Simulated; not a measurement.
System: zinc-blende HgS (metastable phase). Method: PBE+SOC (plane waves, PAW).

Numerical settings: plane-wave cutoff 520 eV, 10×10×10 k mesh, Fermi–Dirac smearing 0.01 eV, PAW data made under PBE.

Response to compression and expansion:

```tsv
V (Å³/atom)	P (GPa)	direct gap at Γ (eV)
24.969	3.75	0.112
25.500	2.36	0.106
26.032	1.11	0.100
26.563	0.01	0.095
27.094	-0.97	0.089
27.625	-1.84	0.083
28.157	-2.61	0.078
```

The fundamental gap (0.04 eV at the equilibrium volume, with added k points) lies elsewhere than Γ–Γ.

The program is a code for electronic structure.
